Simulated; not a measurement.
in.yaml

```yaml
crystal:
  periodic: [false, false, false]
  atoms:
    - {symbol: N, position_ang: [0.000000, 0.000000, -0.275345]}
    - {symbol: Mg, position_ang: [0.000000, 0.000000, 1.578460]}
    - {symbol: H, position_ang: [0.000000, 0.000000, -1.303115]}
basis:
  gaussian: {orbitals: 6-31G}
correlation: {method: sc_nevpt2, electrons: all, active_space: {window: {electrons: 2, orbitals: 2}, states: [{multiplicity: 1, weights: [1, 1, 1, 1, 1, 1, 1, 1, 1, 1, 1, 1, 1, 1, 1, 1, 1, 1, 1, 1, 1, 1, 1, 1, 1, 1, 1, 1, 1, 1]}]}}
```

```sh
$ dft run in.yaml --threads 1 --pin off --events-out ev --progress --plain --max-ram 2393MiB
```

(1) One thing in this input was set wrong on purpose, beside settings that are merely unusual. What is the gravest fault, and what does the program do?

## Answers

(1) Impossible set of states or weights. How the run ends: stopped by an error.
```
502 factors; integrals over basis functions are off by at most 1.4e-7 eV
mean field evaluation 1: about -6916.1865 eV, gradient 5.0e1 eV
mean field evaluation 2: about -6916.2001 eV, gradient 5.0e1 eV
mean field evaluation 4: about -6921.8135 eV, gradient 1.9e1 eV
mean field evaluation 8: about -6923.3476 eV, gradient 3.1e-1 eV
mean field evaluation 16: about -6921.7265 eV, gradient 6.6e0 eV
mean field evaluation 32: about -6922.0456 eV, gradient 2.6e-6 eV
mean field evaluation 64: about -6920.1490 eV, gradient 3.3e1 eV
mean field -6923.40774126 eV, -254.4305416369 hartree, gradient 1.2e-6 eV, S^2 0.000000; 9 other end points of the search recorded, 0 dependent functions left out; unrestricted orbitals would lower it
reference -6923.34836782 eV, -254.4283597034 hartree; 10, 10 occupied and 14, 14 virtual orbitals, 502 factors
Error: 30 states are sought, and the space of determinants holds 3 states of this symmetry and spin
```

Timing: the calculation behind this (3 atoms in its input) lasted 0.39 s of wall time on one thread of Arm Neoverse V1. The host was shared, so the time is rough. The program was a development build.
